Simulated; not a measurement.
CH$_{6}$FN$_{2}$P (`NPNCF`), relaxed with RKS PBE0-D4/def2-TZVP from a PBE-D4/def2-SVP geometry. The force threshold is 0.005 eV/Å; the program also tests the step.

The species carries charge 0 and has multiplicity 1.

Start:

```xyz
11

N    -1.652   -0.727   -0.802
P    -0.516   -1.424    0.295
N     0.473   -0.148    0.999
C     1.149    0.810    0.216
F     0.280    1.693   -0.484
H    -2.554   -0.521   -0.360
H    -1.335    0.089   -1.340
H     0.482   -1.728   -0.699
H     0.111    0.210    1.889
H     1.757    0.297   -0.562
H     1.805    1.449    0.847
```

| step | energy (eV) | largest force (eV/Å) | largest move (Å) |
| --- | --- | --- | --- |
| 1 | -16113.3591 | 0.959 | 0.000 |
| 2 | -16113.4188 | 0.446 | 0.028 |
| 3 | -16113.4369 | 0.105 | 0.022 |
| 4 | -16113.4399 | 0.083 | 0.028 |
| 5 | -16113.4417 | 0.071 | 0.038 |
| 6 | -16113.4418 | 0.018 | 0.007 |
| 7 | -16113.4419 | 0.005 | 0.003 |
| 8 | -16113.4419 | 0.006 | 0.003 |
| 9 | -16113.4419 | 0.003 | 0.002 |

End:

```xyz
11

N    -1.649   -0.731   -0.776
P    -0.513   -1.373    0.298
N     0.439   -0.115    0.974
C     1.167    0.816    0.223
F     0.349    1.757   -0.430
H    -2.570   -0.596   -0.390
H    -1.388    0.029   -1.388
H     0.463   -1.698   -0.678
H     0.135    0.213    1.878
H     1.723    0.305   -0.568
H     1.845    1.394    0.856
```

Run time 12 s (4 threads of an AMD EPYC 9R45 on a shared host); peak host memory 0.5 GiB.
